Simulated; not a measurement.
Results of r²SCANh (PAW) for GaS (P6₃/mmc, No. 194).

Numerical settings: plane-wave cutoff 520 eV, 9×9×2 k mesh (along the axes of the cell as run), Fermi–Dirac smearing 0.01 eV, scalar-relativistic PAW data made under PBE.

Cell (measured lattice):

GaS is taken in the hexagonal space group P6₃/mmc (No. 194), Pearson symbol hP8. Conventional cell: a = b = 3.5850 Å, c = 15.5000 Å, α = β = 90.00°, γ = 120.00°. Ga on 4f has 3 S at 2.337 Å (trigonal pyramidal). S on 4f is coordinated by 3 Ga at 2.337 Å (trigonal pyramidal). (Neighbours: up to the widest gap in distance over summed covalent radii, below 1.35, at either atom; cation-cation and far metal-metal contacts left out.)

**Question.** Predict the band gap and smallest direct gap on the k points sampled.

**Answer.** 
- band gap = 2.37 eV (indirect)
- smallest direct gap on the k points sampled = 2.72 eV

Note: cell and atoms aren't relaxed at this level (largest force component 0.31 eV/Å, pressure -0.6 GPa).

Spin–orbit coupling is not included.

Cost on a shared machine: around 8 core-minutes (rough).

The program is a quantum-chemistry and plane-wave code.
